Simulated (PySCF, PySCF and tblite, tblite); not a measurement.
# C₆H₁₂: a scan of pseudorotation, part 4 of 4

PySCF and tblite. Atoms count from 0.

### 17 Couplings, coordinate held at 215.9: B3LYP/6-31G*+pcJ-1

What the job is given:

```
{"job": {"kind": "j", "xc": "B3LYP", "basis": {"default": "6-31G*", "H": "pcJ-1"}, "nuclei": ["H"], "every": 4, "pop": false}, "charge": 0, "multiplicity": 1}
C      1.775869     0.759430     0.048379
C      0.851772    -0.455285     0.047837
C     -0.041789    -0.490911    -1.209457
C     -1.470655    -0.153127    -0.750361
C     -1.321677     0.376587     0.675200
C     -0.136437    -0.412737     1.219754
H      1.201377     1.681297     0.006087
H      2.385258     0.774532     0.949793
H      2.442516     0.730412    -0.811160
H      1.473672    -1.353034     0.106343
H      0.312528     0.236819    -1.939505
H     -0.012151    -1.472089    -1.682521
H     -1.951621     0.569646    -1.407931
H     -2.084039    -1.055340    -0.742851
H     -1.086231     1.441438     0.659406
H     -2.225141     0.236543     1.267266
H      0.298093     0.041554     2.109298
H     -0.456946    -1.424927     1.472224
```

The program printed:

```text
coarse grid: 13960 points
cycle   1  E = -235.8608123903  dE =  5.134e-01  |g| = 5.004e-01  |ddm| = 3.265e+00
cycle   2  E = -235.8195747209  dE =  4.124e-02  |g| = 6.460e-01  |ddm| = 1.136e+00
cycle   3  E = -235.9316354484  dE = -1.121e-01  |g| = 4.776e-02  |ddm| = 6.789e-01
cycle   4  E = -235.9320786735  dE = -4.432e-04  |g| = 1.823e-02  |ddm| = 6.379e-02
cycle   5  E = -235.9321501929  dE = -7.152e-05  |g| = 6.158e-03  |ddm| = 1.873e-02
cycle   6  E = -235.9321594772  dE = -9.284e-06  |g| = 5.947e-04  |ddm| = 5.604e-03
final grid: 131712 points
cycle   7  E = -235.8865241926  dE = -5.510e-05  |g| = 7.517e-03  |ddm| = 2.943e-02
cycle   8  E = -235.8865141880  dE =  1.000e-05  |g| = 9.749e-03  |ddm| = 1.573e-02
cycle   9  E = -235.8865391030  dE = -2.492e-05  |g| = 4.866e-04  |ddm| = 9.481e-03
cycle  10  E = -235.8865391499  dE = -4.690e-08  |g| = 1.981e-04  |ddm| = 6.822e-04
cycle  11  E = -235.8865391588  dE = -8.932e-09  |g| = 5.067e-05  |ddm| = 1.838e-04
cycle  12  E = -235.8865391595  dE = -6.263e-10  |g| = 6.895e-06  |ddm| = 5.117e-05
converged SCF energy = -235.8865391595

Indirect spin-spin couplings (Hz)
  i      j    bonds     total        FC       PSO       DSO        SD
  6 H    7 H    2    -13.164   -12.711     1.987    -2.440         -
  6 H    8 H    2    -13.454   -13.010     1.999    -2.443         -
  6 H    9 H    3     14.411    15.317     1.848    -2.754         -
  6 H   11 H    4     -0.666    -0.149     1.138    -1.655         -
  6 H   13 H    5     -0.365     0.022     0.898    -1.285         -
  6 H   14 H    5      0.683    -0.077    -1.900     2.661         -
  6 H   15 H    5     -0.347    -0.071     0.637    -0.914         -
  6 H   16 H    4     -0.157    -0.248    -0.257     0.348         -
  6 H   17 H    4     -0.987    -0.432     1.208    -1.762         -
  7 H    8 H    2    -13.692   -13.212     2.086    -2.566         -
  7 H    9 H    3      3.788     3.834     0.220    -0.266         -
  7 H   10 H    4      0.533     1.004     1.081    -1.552         -
  7 H   11 H    4      0.568     1.048     1.175    -1.655         -
  7 H   12 H    5     -0.218     0.164     0.893    -1.275         -
  7 H   13 H    5     -0.340     0.066     1.025    -1.431         -
  7 H   16 H    4      0.310    -0.139    -1.037     1.487         -
  7 H   17 H    4     -0.445    -0.098     0.767    -1.114         -
  8 H    9 H    3      4.170     4.232     0.254    -0.316         -
  8 H   11 H    4     -0.511    -0.311     0.417    -0.617         -
  8 H   12 H    5     -0.246    -0.018     0.532    -0.761         -
  8 H   13 H    5     -0.310     0.069     0.955    -1.334         -
  8 H   14 H    5     -0.310    -0.070     0.525    -0.765         -
  8 H   15 H    5     -0.482    -0.023     1.090    -1.549         -
  8 H   17 H    4      1.146     1.645     1.240    -1.740         -
  9 H   10 H    3      1.685     2.214     1.119    -1.648         -
  9 H   11 H    3     10.184     9.930    -0.385     0.639         -
  9 H   12 H    4     -1.213    -0.627     1.366    -1.952         -
  9 H   13 H    4     -0.453    -0.148     0.638    -0.943         -
  9 H   14 H    4     -1.166    -0.559     1.311    -1.918         -
  9 H   16 H    3      0.205     0.532     0.748    -1.075         -
  9 H   17 H    3      8.951     8.772    -0.258     0.437         -
 10 H   11 H    2    -14.169   -13.882     1.776    -2.063         -
 10 H   12 H    3     11.046    10.849    -0.284     0.480         -
 10 H   13 H    3      8.142     8.893     1.508    -2.260         -
 10 H   14 H    4     -0.320    -0.255     0.032    -0.098         -
 10 H   15 H    4     -1.312    -0.733     1.310    -1.889         -
 10 H   16 H    4      0.359     0.881     1.190    -1.712         -
 10 H   17 H    4     -1.030    -0.427     1.361    -1.965         -
 11 H   12 H    3      1.620     2.166     1.119    -1.666         -
 11 H   13 H    3     13.406    13.185    -0.339     0.561         -
 11 H   14 H    4     -1.167    -0.556     1.355    -1.967         -
 11 H   16 H    4     -1.219    -0.634     1.329    -1.914         -
 11 H   17 H    4     -0.209    -0.146     0.067    -0.129         -
 12 H   13 H    2    -13.482   -13.146     1.875    -2.210         -
 12 H   14 H    3      8.713     8.626    -0.090     0.176         -
 12 H   15 H    3      0.179     0.558     0.810    -1.189         -
 12 H   16 H    4      0.729     1.272     1.305    -1.847         -
 12 H   17 H    4     -0.921    -0.336     1.282    -1.868         -
 13 H   14 H    3     12.639    13.518     1.753    -2.632         -
 13 H   15 H    3      8.264     8.175    -0.046     0.135         -
 13 H   16 H    4     -1.082    -0.519     1.233    -1.796         -
 14 H   15 H    2    -12.766   -12.439     1.848    -2.175         -
 14 H   16 H    3      6.646     6.601    -0.006     0.051         -
 14 H   17 H    3     13.525    14.430     1.800    -2.706         -
 15 H   16 H    3      0.405     0.700     0.647    -0.942         -
 15 H   17 H    3      6.992     6.958     0.055    -0.022         -
 16 H   17 H    2    -12.707   -12.393     1.797    -2.111         -
```

Run time: 12 s. Hardware: 1 thread of AMD EPYC 9R45, shared host; peak memory 1 GiB.

Key values: HOMO -8.43 eV, LUMO 1.21 eV; dipole 0.10 D.

### 18 Couplings, coordinate held at 288: B3LYP/6-31G*+pcJ-1

What the job is given:

```
{"job": {"kind": "j", "xc": "B3LYP", "basis": {"default": "6-31G*", "H": "pcJ-1"}, "nuclei": ["H"], "every": 4, "pop": false}, "charge": 0, "multiplicity": 1}
C      1.660406     0.838110    -0.091469
C      0.880656    -0.464886     0.056378
C     -0.071430    -0.699320    -1.118479
C     -1.286341     0.171604    -0.796982
C     -1.389099     0.171246     0.737517
C     -0.071088    -0.427924     1.258024
H      0.985880     1.685161    -0.177978
H      2.299060     0.996805     0.775033
H      2.290494     0.806267    -0.978029
H      1.596379    -1.286556     0.151836
H      0.378770    -0.444359    -2.077171
H     -0.364355    -1.750442    -1.145406
H     -1.125697     1.184423    -1.167347
H     -2.192516    -0.209805    -1.266228
H     -1.534052     1.183856     1.113219
H     -2.237822    -0.424796     1.072376
H      0.342455     0.152246     2.081819
H     -0.241192    -1.443909     1.616960
```

The program printed:

```text
coarse grid: 13960 points
cycle   1  E = -235.8606614679  dE =  5.113e-01  |g| = 5.011e-01  |ddm| = 3.266e+00
cycle   2  E = -235.8179240847  dE =  4.274e-02  |g| = 6.512e-01  |ddm| = 1.137e+00
cycle   3  E = -235.9315789148  dE = -1.137e-01  |g| = 4.822e-02  |ddm| = 6.801e-01
cycle   4  E = -235.9320370407  dE = -4.581e-04  |g| = 1.737e-02  |ddm| = 6.364e-02
cycle   5  E = -235.9321006114  dE = -6.357e-05  |g| = 6.254e-03  |ddm| = 1.813e-02
cycle   6  E = -235.9321101661  dE = -9.555e-06  |g| = 5.841e-04  |ddm| = 5.621e-03
final grid: 131712 points
cycle   7  E = -235.8862651126  dE = -6.122e-05  |g| = 7.829e-03  |ddm| = 3.576e-02
cycle   8  E = -235.8862539234  dE =  1.119e-05  |g| = 1.023e-02  |ddm| = 1.631e-02
cycle   9  E = -235.8862812835  dE = -2.736e-05  |g| = 5.035e-04  |ddm| = 9.893e-03
cycle  10  E = -235.8862813343  dE = -5.081e-08  |g| = 1.945e-04  |ddm| = 6.903e-04
cycle  11  E = -235.8862813428  dE = -8.453e-09  |g| = 5.248e-05  |ddm| = 1.826e-04
cycle  12  E = -235.8862813435  dE = -6.789e-10  |g| = 6.371e-06  |ddm| = 5.332e-05
converged SCF energy = -235.8862813435

Indirect spin-spin couplings (Hz)
  i      j    bonds     total        FC       PSO       DSO        SD
  6 H    7 H    2    -13.566   -13.139     1.968    -2.395         -
  6 H    8 H    2    -13.317   -12.877     1.968    -2.408         -
  6 H    9 H    3     14.501    15.406     1.838    -2.743         -
  6 H   10 H    4     -0.236    -0.245    -0.081     0.090         -
  6 H   11 H    4     -1.013    -0.452     1.218    -1.778         -
  6 H   12 H    5      0.742     0.009    -1.831     2.564         -
  6 H   13 H    5     -0.335    -0.017     0.725    -1.043         -
  6 H   14 H    5      0.525     0.150    -1.005     1.380         -
  6 H   15 H    5     -0.390    -0.019     0.828    -1.199         -
  6 H   17 H    4     -0.819    -0.266     1.208    -1.760         -
  7 H    8 H    2    -13.726   -13.247     2.084    -2.563         -
  7 H    9 H    3      4.085     4.140     0.230    -0.285         -
  7 H   11 H    4      1.354     1.859     1.258    -1.763         -
  7 H   12 H    5     -0.261     0.015     0.625    -0.901         -
  7 H   13 H    5     -0.629    -0.157     1.125    -1.597         -
  7 H   15 H    5     -0.277     0.116     0.963    -1.357         -
  7 H   16 H    4      0.207    -0.240    -1.045     1.492         -
  7 H   17 H    4     -0.529    -0.187     0.756    -1.097         -
  8 H    9 H    3      3.655     3.723     0.248    -0.316         -
  8 H   10 H    4      0.252    -0.178    -1.001     1.431         -
  8 H   11 H    4     -0.478    -0.091     0.867    -1.254         -
  8 H   13 H    5     -0.185     0.187     0.888    -1.260         -
  8 H   14 H    5     -0.249     0.083     0.748    -1.079         -
  8 H   15 H    5     -0.573    -0.120     1.110    -1.564         -
  8 H   16 H    4      0.181     0.654     1.079    -1.552         -
  8 H   17 H    4      1.518     2.015     1.244    -1.741         -
  9 H   10 H    3      0.341     0.611     0.646    -0.915         -
  9 H   11 H    3      7.082     6.946    -0.142     0.277         -
  9 H   12 H    4     -1.242    -0.644     1.294    -1.892         -
  9 H   13 H    4     -0.267     0.254     1.256    -1.777         -
  9 H   14 H    4     -1.210    -0.617     1.340    -1.933         -
  9 H   15 H    4     -0.421     0.040     1.072    -1.533         -
  9 H   16 H    3      0.195     0.532     0.763    -1.101         -
  9 H   17 H    3      7.961     7.763    -0.256     0.454         -
 10 H   11 H    2    -12.710   -12.393     1.801    -2.117         -
 10 H   12 H    3      8.238     8.120    -0.137     0.254         -
 10 H   13 H    3      0.233     0.591     0.767    -1.125         -
 10 H   15 H    4     -1.275    -0.695     1.312    -1.892         -
 10 H   16 H    4      1.150     1.725     1.348    -1.922         -
 10 H   17 H    4     -0.878    -0.315     1.251    -1.814         -
 11 H   12 H    3     12.841    13.711     1.736    -2.607         -
 11 H   13 H    3      9.536     9.442    -0.089     0.182         -
 11 H   14 H    4     -1.150    -0.542     1.359    -1.967         -
 11 H   15 H    4     -0.334    -0.257     0.072    -0.149         -
 11 H   16 H    4     -0.724    -0.146     1.282    -1.860         -
 11 H   17 H    4      0.235     0.018    -0.547     0.763         -
 12 H   13 H    2    -13.646   -13.339     1.834    -2.141         -
 12 H   14 H    3     13.319    13.095    -0.380     0.605         -
 12 H   15 H    3      7.984     8.741     1.517    -2.274         -
 12 H   16 H    4     -0.575    -0.211     0.728    -1.092         -
 12 H   17 H    4     -1.064    -0.447     1.391    -2.008         -
 13 H   14 H    3      1.879     2.437     1.137    -1.695         -
 13 H   15 H    3     11.515    11.344    -0.217     0.388         -
 13 H   16 H    4     -1.194    -0.603     1.375    -1.966         -
 13 H   17 H    4     -0.584    -0.236     0.709    -1.058         -
 14 H   15 H    2    -14.167   -13.848     1.859    -2.178         -
 14 H   16 H    3     11.229    11.031    -0.291     0.489         -
 14 H   17 H    3      7.988     8.746     1.520    -2.278         -
 15 H   16 H    3      1.919     2.459     1.100    -1.639         -
 15 H   17 H    3     13.899    13.672    -0.354     0.580         -
 16 H   17 H    2    -13.512   -13.211     1.791    -2.092         -
```

Wall time 12 s (1 thread of AMD EPYC 9R45, shared host); peak memory 1 GiB.

Key values: HOMO -8.35 eV, LUMO 1.14 eV; dipole 0.08 D.

### 19 The scan in numbers

What the job is given:

```
{"job": {"smiles": "CC1CCCC1", "charge": 0, "mult": 1, "motion": "pseudorotation", "what": "5-membered ring", "atoms": [1, 2, 3, 4, 5], "ring": [1, 2, 3, 4, 5], "study": "scan", "drives": [{"terms": [["phase", [1, 2, 3, 4, 5], 1]], "values": [0, 18, 36, 54, 72, 90, 108, 126, 144, 162, 180, 198, 216, 234, 252, 270, 288, 306, 324, 342], "periodic": true}], "seed": 183, "jobs": [{"kind": "nmr", "xc": "CAM-B3LYP", "basis": "pcSseg-1", "every": 2}, {"kind": "j", "xc": "B3LYP", "basis": {"default": "6-31G*", "H": "pcJ-1"}, "nuclei": ["H"], "every": 4}], "xc": "CAM-B3LYP", "basis": "pcSseg-1", "kind": "scan"}, "charge": 0, "multiplicity": 1}
C      2.138506     0.242782     0.075012
C      0.732638    -0.337978     0.055157
C     -0.065966     0.022308    -1.197666
C     -1.502047    -0.324929    -0.811615
C     -1.605504     0.017744     0.685069
C     -0.160340     0.190618     1.183344
H      2.104422     1.327393    -0.008476
H      2.644903    -0.014594     1.002919
H      2.723632    -0.146874    -0.755288
H      0.795981    -1.428819     0.129167
H      0.025457     1.092759    -1.391240
H      0.270931    -0.517807    -2.081688
H     -2.232871     0.218816    -1.408885
H     -1.672296    -1.391815    -0.963981
H     -2.174883     0.934657     0.835835
H     -2.116838    -0.777475     1.227026
H      0.057870     1.247453     1.345689
H      0.015836    -0.333606     2.121822
```

The program printed:

```text
coordinate    xTB      DFT (kcal/mol)
     0.00    0.009    0.518
    18.00    0.001        -
    36.00    0.019    0.242
    54.00    0.038        -
    72.00    0.048    0.000
    90.00    0.066        -
   108.00    0.058    0.036
   126.00    0.039        -
   144.00    0.019    0.234
   162.00    0.000        -
   180.00    0.010    0.529
   197.90    0.129        -
   215.90    0.381    0.830
   234.00    0.552        -
   252.00    0.513    0.771
   270.00    0.450        -
   288.00    0.518    0.775
   306.00    0.557        -
   324.10    0.387    0.826
   342.10    0.135        -
```

Shieldings (ppm) of atoms that vary much, hydrogens weighed ten times:

```csv
coordinate (°),DFT energy (kcal/mol),C3,C4,C5,C2,C1
0.0,0.52,155.5,152.4,146.3,147.7,150.8
36.0,0.24,156.3,153.2,144.3,150.4,146.7
72.0,0.00,159.2,156.3,144.9,147.6,144.5
108.0,0.04,156.3,159.2,147.6,144.8,144.6
144.0,0.23,153.2,156.3,150.4,144.2,146.7
180.0,0.53,152.4,155.5,147.7,146.2,150.7
215.9,0.83,156.6,157.2,147.0,150.7,149.4
252.0,0.77,161.2,159.6,148.0,150.0,146.9
288.0,0.78,159.6,161.1,149.9,148.1,146.9
324.1,0.83,157.2,156.5,150.9,146.8,149.4
```

Couplings (Hz) that vary most:

```csv
coordinate (°),H14–H17,H12–H15,H10–H13,H11–H12,H15–H16,H13–H14
0.0,0.2,13.1,0.2,12.8,12.6,0.5
72.0,0.2,8.1,8.3,1.7,12.7,1.6
144.0,8.1,0.2,13.0,0.5,1.8,12.5
215.9,13.5,0.2,8.1,1.6,0.4,12.6
288.0,8.0,8.0,0.2,12.8,1.9,1.9
```

### 20 What came out

The summary covers parts 1 to 4.

| quantity | value |
| --- | --- |
| energy range along the scan | DFT 0.83, xTB 0.56 kcal/mol |
| range of σ(C3) | 152.4 to 161.2 ppm |

In words: The coupling H14–H17 swings from 0.2 to 13.5 Hz along the coordinate. The DFT energy changes by 0.83 kcal/mol over the points computed, against kT of 0.59 kcal/mol at 298 K.
